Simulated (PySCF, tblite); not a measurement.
Isomers of C4H6N (doublet state), one GFN2-xTB conformer each. Single-point energies are computed at B3LYP/pcH-1 (PySCF, gas phase, no added dispersion term), electronic only. GFN2-xTB treats the open shell by occupation alone, and not every SCF solution was tested for stability.

Question: Rank them by B3LYP/pcH-1 energy, lowest first (kJ/mol).
A. `[CH2:1]/[N:2]=[CH:3]\[CH:4]=[CH2:5]` (doublet state) with H–C1–N2–C3 -16° and 167°, N2–C3–C4–C5 -174°
B. `[CH2:1][C:2](=[CH2:3])[N:4]=[CH2:5]` (doublet state) with H–C1–C2–C3 -178° and 4°, C1–C2–N4–C5 132°
C. `[CH2:1]/[CH:2]=[CH:3]\[N:4]=[CH2:5]` (doublet state) with H–C1–C2–C3 180° and -1°, C2–C3–N4–C5 -160°
D. `[CH:1]#[C:2][C@H:3]([CH2:4])[NH2:5]` (doublet state) with C2–C3–C4–H 78° and -89°, C2–C3–N5–H -51° and 68°
E. `[CH:1]#[C:2][C@H:3]([CH3:4])[NH:5]` (doublet state) with C2–C3–N5–H -12°
F. `C[C](C)C#N` [radical]

Answer: F (0.0), C (84.4), A (88.9), B (112.2), E (234.8), D (248.8).

As drawn, the highest has an N–H bond, which the lowest lacks. Neighbours under 21 kJ/mol apart ([CH2]/C=C\N=C and [CH2]/N=C\C=C; C#C[C@H](C)[NH] and C#C[C@H]([CH2])N) can change places with a better method, another conformer or zero-point energy. GFN2-xTB itself gives, in the same order: 0.0, 41.8, 35.6, 86.6, 204.8, 226.7. Both levels put the same isomer lowest; measured from each level's own lowest isomer, the values differ by up to 53.3 kJ/mol ([CH2]/N=C\C=C: 35.6 against 88.9).

Q: What happens when harmonic zero-point energies from GFN2-xTB frequencies are added?

A: 
```csv
SMILES,ZPE (kJ/mol),electronic (kJ/mol),with ZPE (kJ/mol)
C[C](C)C#N,227.8,0.0,0.0
[CH2]/C=C\N=C,223.9,84.4,80.6
[CH2]/N=C\C=C,225.0,88.9,86.1
[CH2]C(=C)N=C,222.4,112.2,106.8
C#C[C@H](C)[NH],222.4,234.8,229.5
C#C[C@H]([CH2])N,221.0,248.8,242.0
```

The zero-point energies span 6.8 kJ/mol. The order is unchanged.

Wall-clock times with 11 atoms in the input: PySCF (6 runs), 17 to 29 s each. They ran on one thread of Arm Neoverse V1 or Arm Neoverse V2. The times give a sense of scale. The hosts were shared with other jobs.
